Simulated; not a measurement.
The input, for the program:

```yaml
crystal:
  periodic: [false, false, false]
  atoms:
    - {symbol: Al, position_ang: [0.000000, 0.000000, 0.000000]}
    - {symbol: P, position_ang: [0.000000, 0.000000, 2.125600]}
basis:
  gaussian: {orbitals: def2-mTZVP}
total_charge: -1
magnetization: {spin_polarized: false, initial_magnetization: 3}
correlation: {method: sc_nevpt2, electrons: valence, active_space: {window: {electrons: 3, orbitals: 5}, states: [{multiplicity: 4, weights: [1, 1, 1, 1]}]}}
scf: {lower_state_search: off}
scf: {max_iter: 3}
output: {forces: true}
```

```sh
$ dft run in.yaml --threads 1 --pin off --events-out ev --progress --plain --max-ram 2393MiB
```

(1) How does this run end?

Answers

(1) Refused. The settings were drawn as a stress test.
```
Error: YAML parse error: error: line 12 column 1: duplicate mapping key: scf, set DuplicateKeyPolicy in Options if acceptable
  --> <input>:12:1
   |
10 | correlation: {method: sc_nevpt2, electrons: valence, active_space…
11 | scf: {lower_state_search: off}
12 | scf: {max_iter: 3}
   | ^ duplicate mapping key: scf, set DuplicateKeyPolicy in Options if acceptable
13 | output: {forces: true}
   |
```

Timing: the run behind this (2 atoms in its input) lasted 0.03 s of wall time on one thread of Arm Neoverse V1. The host was shared with other jobs. The program was a development build.
